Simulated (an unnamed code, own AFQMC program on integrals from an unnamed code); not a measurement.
# CH₄AlFS, singlet → CH4AlFS⁺, doublet, worked out

```xyz
8

C    -0.1457    1.3582   -0.1836
Al    0.3244   -0.4962    0.1050
F     1.9003   -0.9409    0.4312
S    -1.1144   -2.1322    0.0294
H    -1.2287    1.4959   -0.3256
H     0.1704    1.9792    0.6703
H     0.3675    1.7537   -1.0755
H    -0.1816   -3.0748    0.2931
```

Both states at this geometry.

Basis def2-TZVP. Only valence electrons are correlated. AFQMC by an in-house program on the Cholesky factors that the unnamed code writes for its CCSD(T) run. The CISD trial takes its coefficients from CCSD amplitudes. Released means that phaseless walkers are propagated on without the constraint, phases kept. Uncertainties: one standard error, sampling alone.

Total energies in eV. CBS is CCSD(T) at the limit of def2-TZVPP/QZVPP (extrapolated itself); the highest rung of each member is named.

Cautions: CH₄AlFS (singlet): the released value is read at 0.90 1/Eh with a noise of 16 meV, more than in the cases checked (meV from the phaseless value at times in 1/Eh: -2 ± 12 at 0.21, 0 ± 13 at 0.42, -8 ± 15 at 0.63, 12 ± 16 at 0.90); CH₄AlFS⁺ (doublet): the released value is read at 0.63 1/Eh with a noise of 15 meV, more than in the cases checked, later times being too noisy (meV from the phaseless value at times in 1/Eh: 6 ± 24 at 0.21, 16 ± 22 at 0.42, 22 ± 15 at 0.63, 2 ± 35 at 0.90).

```tsv
member	count	CCSD(T)/def2-TZVP	highest rung in def2-TZVP	which	CCSD(T)/CBS
CH₄AlFS⁺, doublet	+1	-21215.6677	-21215.7113 ± 0.0145	released AFQMC	-21219.2843
CH₄AlFS, singlet	-1	-21225.8512	-21225.9097 ± 0.0158	released AFQMC	-21229.6807
```

Question: Work out the best estimate of the vertical ionization energy: the CCSD(T)/CBS difference plus the step from CCSD(T) to the highest rung.

Answer: Sums with the counts: CCSD(T)/CBS 10.3964 eV, highest rung 10.1984 eV, CCSD(T)/def2-TZVP 10.1835 eV. The step is 10.1984 − 10.1835 = 0.0149 eV, so the best estimate is 10.3964 + (0.0149) = 10.4113 eV, with sampling noise 0.022 eV. The step is under twice that noise, so its sign is open. The basis set is worth 0.213 eV of it. Zero-point, core-correlation and spin–orbit terms aren't in it. Past Ne the Hartree–Fock part of each CBS total tends to overshoot, since the cores don't follow the formula; that largely cancels in the difference.

Best estimates are given only where the step beyond CCSD(T) is under 0.3 eV and no member's determinant is very poor (T1 over 0.05, or 0.07 for open shells, ⟨S²⟩ too high by 0.3, two states mixed), so the hardest cases are missing from such tables.

Each member of a difference takes its own highest rung, so a best estimate needn't equal the limit plus the step of one row. Released energies are given only where the last usable release times agree within the noise; a slower fall can still hide under it.

Timing, on AMD EPYC 7R13 (Zen 3): CCSD(T)/def2-TZVP in the unnamed code (2 runs), 4.4 to 7 s each on one NVIDIA H100 GPU, with one thread; PBE/def2-TZVP in the unnamed code (2 runs), 4.1 to 14 s each on one thread. The hosts and some GPUs were shared with other jobs. The unnamed code was a development build.
